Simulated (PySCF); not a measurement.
Computed spin Hamiltonian

Compound: C4H7NO (charge -1 and doublet state).
Cartesian coordinates in Å at the GFN2-xTB level; atoms count from 1:
```xyz
13
C4H7NO angstrom
C     -1.2967   -1.3774   -0.1154
C     -0.4208   -0.3145   -0.2928
C     -0.9117    1.0655   -0.6082
N      0.9389   -0.4869   -0.1917
C      1.9775    0.3971   -0.3256
O      3.1928    0.0441   -0.1933
H     -0.9384   -2.3669    0.1147
H     -2.3604   -1.2393   -0.1916
H     -0.5998    1.7863    0.1567
H     -0.5164    1.4218   -1.5667
H     -1.9993    1.0693   -0.6616
H      1.2392   -1.4294    0.0199
H      1.6907    1.4309   -0.5551
```

The hyperfine couplings belong to this conformer and change with its torsions.

Identity: `C=C(C)N[CH][O-]` [radical] (charge -1).

Computed with UKS B3LYP, pcH-1 on C H N O, non-relativistic, mean-field spin-orbit, GIAO (PySCF 2.14.0). GFN2-xTB frequencies show an imaginary mode (86i cm⁻¹), so this geometry is no minimum at that level. Whether the extra electron is bound in the gas phase wasn't checked; a finite basis holds it in any case. A GFN2-xTB geometry isn't a minimum of the functional, and hyperfine couplings can be far from their values at a DFT geometry, by a factor of two or more for some ions and for spin on atoms past the first row. Stability of the SCF solution: not tested.

```
g1, g2, g3        : 2.00213, 2.00360, 2.00413
g_iso             : 2.00329
Form of g         : rhombic: the two nearest values differ by 26 % of g3 − g1
⟨S²⟩              : 0.7614 (exact 0.7500)
α and β electrons : 24, 23
Total energy      : -286.58814 Eh
Basis functions   : 220
```

Isotropic coupling and dipolar principal values T1 to T3, in 10⁻⁴ cm⁻¹; ρ(0) is the spin density at the nucleus (1 × 10⁻⁴ cm⁻¹ = 2.998 MHz):

```csv
atom,isotope,a_iso,T1,T2,T3,Mulliken spin population,ρ(0) (bohr⁻³)
C1,13C,6.2,-8.7,-8.4,17.0,0.36,0.0165
C2,13C,5.5,-7.7,-6.9,14.6,0.17,0.0146
C3,13C,-3.6,-0.3,0.1,0.2,-0.02,-0.0095
N4,14N,-3.5,-2.3,1.0,1.3,-0.09,-0.0325
C5,13C,9.5,-11.1,-10.1,21.1,0.37,0.0254
O6,17O,-6.9,-24.9,12.0,12.9,0.20,0.0343
H7,1H,-6.9,-4.4,0.4,3.9,-0.02,-0.0046
H8,1H,-7.2,-4.5,0.4,4.1,-0.02,-0.0048
H9,1H,5.1,-1.0,-0.2,1.3,0.04,0.0034
H10,1H,5.1,-1.1,-0.2,1.3,0.04,0.0034
H11,1H,0.0,-0.7,-0.5,1.2,0.00,0.0000
H12,1H,1.6,-1.3,-1.1,2.4,0.00,0.0011
H13,1H,-10.3,-5.1,0.4,4.7,-0.02,-0.0069
```

The Mulliken spin populations are largest on C5 (+0.37), C1 (+0.36), O6 (+0.20) and C2 (+0.17). Four atoms exceed +0.15.

C5, the radical centre as drawn in `C=C(C)N[CH][O-]`, holds a spin population of +0.37 out of 1.

Axes: g3 points within 4° of the C1–H8 bond.

Under fast tumbling the dipolar parts average out, and these isotropic splittings remain: 1 × 1H (H13, I = 1/2, 2 lines) with 1.10 mT, 1 × 1H (H8, I = 1/2, 2 lines) with 0.76 mT, 1 × 1H (H7, I = 1/2, 2 lines) with 0.74 mT, 1 × 14N (N4, I = 1, 3 lines) with 0.37 mT, 3 × 1H (H9/H10/H11, I = 1/2, 4 lines) with 0.36 mT and 1 × 1H (H12, I = 1/2, 2 lines) with 0.18 mT.

Nuclei that the bonding pattern makes equivalent are averaged, as if the motion that swaps them (rotation, inversion, ring flip) were fast. The three 1H nuclei of mean +10.2 MHz run from -0.1 to 15.4 MHz in the frozen geometry.

The 13C coupling of C5 (28.6 MHz) shows only in satellite lines or after enrichment, since that isotope makes up about 1.07 % of natural carbon.

The 17O coupling of O6 (-20.8 MHz) shows only in satellite lines or after enrichment, since that isotope makes up about 0.038 % of natural oxygen.

Examples of negative spin density at the nucleus (bohr⁻³): N4 (-0.0325), C3 (-0.0095) and H13 (-0.0069).

The PySCF run behind this (13 atoms in its input) took 31 s on one thread of AMD EPYC 7B13, with a peak memory of 0.85 GiB. The host was shared with other jobs, which can slow a run.
